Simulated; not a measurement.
The input, for the program:

```yaml
crystal:
  periodic: [false, false, false]
  atoms:
    - {symbol: B, position_ang: [0.114114, -0.003058, 1.476293]}
    - {symbol: Al, position_ang: [-0.050760, 0.005315, -0.752564]}
    - {symbol: H, position_ang: [0.025860, 0.977872, 2.146343]}
    - {symbol: H, position_ang: [0.108969, -1.087358, 2.164557]}
basis:
  gaussian: {orbitals: def2-SVPD}
magnetization: {spin_polarized: false}
hamiltonian: {xc: {name: r2SCAN}}
correlation: {method: bccd_t, electrons: outside_noble_gas}
nroots: 3
```

```sh
$ dft run in.yaml --threads 1 --pin off --events-out ev --progress --plain --max-ram 2393MiB
```

Task: One thing in this input was set wrong on purpose, beside settings that are merely unusual. What is the gravest fault, and what does the program do?

Result: Unknown input key. How the run ends: refused.
```
Error: YAML parse error: error: line 13 column 1: unknown field `nroots`, expected one of crystal, accuracy, basis, kpoints, hamiltonian, magnetization, projection, total_charge, correlation, batch, efield, external_charges, scf, relax, neb, saddle, md, ramp, phonons, dielectric, real_time, elastic, magnetic_configurations, gw, evaluate, workflow, output, checkpoint, execution
  --> <input>:13:1
   |
11 | hamiltonian: {xc: {name: r2SCAN}}
12 | correlation: {method: bccd_t, electrons: outside_noble_gas}
13 | nroots: 3
   | ^ unknown field `nroots`, expected one of crystal, accuracy, basis, kpoints, hamiltonian, magnetization, projection, total_charge, correlation, batch, efield, external_charges, scf, relax, neb, saddle, md, ramp, phonons, dielectric, real_time, elastic, magnetic_configurations, gw, evaluate, workflow, output, checkpoint, execution
```

The BCCD(T)/def2-SVPD run behind this (4 atoms in its input) lasted 0.03 s of wall time on one thread of Arm Neoverse V1. The host was shared, and the program was a development build.
